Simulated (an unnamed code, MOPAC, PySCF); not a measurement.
Quantity: vertical ionisation energy (energy after one electron is removed minus that of the parent at the parent's geometry), in eV, for 25 gas-phase cases (BH3, `B`, was drawn twice and counts twice in the means). Each level is set beside frozen-core CCSD(T)/cc-pVTZ (unnamed code) at the same geometry; that level has limits of its own, so these are differences and not errors against nature. The cases were drawn at random from main-group species without core potentials whose T1 diagnostic is under 0.02 (0.04 for open shells) and whose DFT solution showed no instability where it was tested. HF, MP2 and DFT values come from PySCF or the unnamed code, semi-empirical ones (minus the HOMO energy) from MOPAC.

```json
[
 {"case": "`C=C=C`", "reference level": "10.22", "PBE-D3(BJ)/def2-TZVP": "10.02"},
 {"case": "`NBBN` (N–B–B–N torsion 73°)", "reference level": "9.84", "PBE-D3(BJ)/def2-TZVP": "9.36"},
 {"case": "`B[SiH3]`", "reference level": "10.93", "PBE-D3(BJ)/def2-TZVP": "10.62"},
 {"case": "`ClC1CC1`", "reference level": "10.21", "PBE-D3(BJ)/def2-TZVP": "9.80"},
 {"case": "`OB(O)S`", "reference level": "9.84", "PBE-D3(BJ)/def2-TZVP": "9.68"},
 {"case": "`BBBO`", "reference level": "10.21", "PBE-D3(BJ)/def2-TZVP": "9.70"},
 {"case": "`[GeH4]`", "reference level": "12.42", "PBE-D3(BJ)/def2-TZVP": "11.87"},
 {"case": "`[H]/N=[SiH]\\C`", "reference level": "9.41", "PBE-D3(BJ)/def2-TZVP": "9.37"},
 {"case": "`O=C1CC1`", "reference level": "9.48", "PBE-D3(BJ)/def2-TZVP": "9.27"},
 {"case": "`CB(F)F`", "reference level": "13.20", "PBE-D3(BJ)/def2-TZVP": "12.43"},
 {"case": "`CC#CO`", "reference level": "9.34", "PBE-D3(BJ)/def2-TZVP": "8.98"},
 {"case": "`C=C(O)S` (S–C–O–H torsion 180°, O–C–S–H torsion -180°)", "reference level": "8.72", "PBE-D3(BJ)/def2-TZVP": "8.41"},
 {"case": "`BO`", "reference level": "12.06", "PBE-D3(BJ)/def2-TZVP": "11.45"},
 {"case": "`CC(=O)S` (O–C–S–H torsion 180°)", "reference level": "10.08", "PBE-D3(BJ)/def2-TZVP": "9.81"},
 {"case": "`B`", "reference level": "13.28", "PBE-D3(BJ)/def2-TZVP": "12.90"},
 {"case": "`BB(B)N`", "reference level": "9.61", "PBE-D3(BJ)/def2-TZVP": "9.30"},
 {"case": "`CSC`", "reference level": "8.65", "PBE-D3(BJ)/def2-TZVP": "8.47"},
 {"case": "`CB(C)F`", "reference level": "11.34", "PBE-D3(BJ)/def2-TZVP": "10.63"},
 {"case": "`BBOB`", "reference level": "10.47", "PBE-D3(BJ)/def2-TZVP": "9.95"},
 {"case": "`[CH3][Al]([CH3])[Cl]`", "reference level": "10.22", "PBE-D3(BJ)/def2-TZVP": "9.49"},
 {"case": "`C=C(C)Cl`", "reference level": "9.71", "PBE-D3(BJ)/def2-TZVP": "9.37"},
 {"case": "`BB(B)O`", "reference level": "9.71", "PBE-D3(BJ)/def2-TZVP": "9.31"},
 {"case": "`[F][Ga]([SiH3])[SiH3]`", "reference level": "9.44", "PBE-D3(BJ)/def2-TZVP": "9.00"},
 {"case": "`B`", "reference level": "13.28", "PBE-D3(BJ)/def2-TZVP": "12.90"},
 {"case": "`O[SiH2][SiH2][SiH3]` (H–O–Si–Si torsion -178°, O–Si–Si–Si torsion -49°)", "reference level": "9.86", "PBE-D3(BJ)/def2-TZVP": "9.41"}
]
```

```json
[
 {"level": "B3LYP-D3(BJ)/def2-TZVP", "cases": "7", "mean signed difference": "-0.126", "mean absolute difference": "0.126", "largest": "-0.248"},
 {"level": "PBE-D3(BJ)/def2-TZVP", "cases": "25", "mean signed difference": "-0.401", "mean absolute difference": "0.401", "largest": "-0.76"},
 {"level": "TPSSh-D3(BJ)/def2-TZVP", "cases": "4", "mean signed difference": "-0.410", "mean absolute difference": "0.410", "largest": "-0.57"},
 {"level": "r2SCAN-D4/def2-TZVP", "cases": "7", "mean signed difference": "-0.324", "mean absolute difference": "0.324", "largest": "-0.414"},
 {"level": "frozen-core MP2/cc-pVTZ", "cases": "25", "mean signed difference": "+0.113", "mean absolute difference": "0.121", "largest": "+0.56"},
 {"level": "B3LYP/6-31G*", "cases": "25", "mean signed difference": "-0.279", "mean absolute difference": "0.284", "largest": "-0.56"},
 {"level": "PBE/6-31G*", "cases": "18", "mean signed difference": "-0.55", "mean absolute difference": "0.55", "largest": "-1.05"},
 {"level": "SVWN5/6-31G*", "cases": "17", "mean signed difference": "-0.405", "mean absolute difference": "0.407", "largest": "-0.86"},
 {"level": "minus the HOMO energy of AM1", "cases": "25", "mean signed difference": "-0.164", "mean absolute difference": "0.51", "largest": "-1.42"},
 {"level": "minus the HOMO energy of B3LYP-D3(BJ)/def2-TZVP", "cases": "7", "mean signed difference": "-2.99", "mean absolute difference": "2.99", "largest": "-3.53"},
 {"level": "minus the HOMO energy of B3LYP/6-31G*", "cases": "25", "mean signed difference": "-2.98", "mean absolute difference": "2.98", "largest": "-3.70"},
 {"level": "minus the HOMO energy of HF/3-21G", "cases": "25", "mean signed difference": "+0.52", "mean absolute difference": "0.52", "largest": "+0.98"},
 {"level": "minus the HOMO energy of HF/6-31G*", "cases": "25", "mean signed difference": "+0.47", "mean absolute difference": "0.47", "largest": "+1.02"},
 {"level": "minus the HOMO energy of HF/STO-3G", "cases": "25", "mean signed difference": "-1.52", "mean absolute difference": "1.52", "largest": "-2.77"},
 {"level": "minus the HOMO energy of PBE-D3(BJ)/def2-TZVP", "cases": "25", "mean signed difference": "-3.84", "mean absolute difference": "3.84", "largest": "-4.80"},
 {"level": "minus the HOMO energy of PM3", "cases": "25", "mean signed difference": "+0.223", "mean absolute difference": "0.45", "largest": "-1.35"},
 {"level": "minus the HOMO energy of PM6", "cases": "25", "mean signed difference": "-0.44", "mean absolute difference": "0.65", "largest": "-1.57"},
 {"level": "minus the HOMO energy of PM7", "cases": "25", "mean signed difference": "-0.128", "mean absolute difference": "0.55", "largest": "-1.27"},
 {"level": "minus the HOMO energy of SVWN5/6-31G*", "cases": "25", "mean signed difference": "-4.04", "mean absolute difference": "4.04", "largest": "-5.00"},
 {"level": "minus the HOMO energy of TPSSh-D3(BJ)/def2-TZVP", "cases": "4", "mean signed difference": "-3.33", "mean absolute difference": "3.33", "largest": "-3.82"},
 {"level": "minus the HOMO energy of r2SCAN-D4/def2-TZVP", "cases": "7", "mean signed difference": "-3.27", "mean absolute difference": "3.27", "largest": "-3.54"},
 {"level": "HF/6-31G*", "cases": "23", "mean signed difference": "-0.79", "mean absolute difference": "0.79", "largest": "-1.68"},
 {"level": "HF/cc-pVTZ", "cases": "25", "mean signed difference": "-0.88", "mean absolute difference": "0.88", "largest": "-1.67"}
]
```

PBE-D3(BJ)/def2-TZVP lies farthest off for `CB(F)F` (-0.76 eV); `[CH3][Al]([CH3])[Cl]` (-0.73 eV); `CB(C)F` (-0.71 eV). It lies closest for `[H]/N=[SiH]\C` (-0.042 eV); `OB(O)S` (-0.157 eV); `CSC` (-0.173 eV).
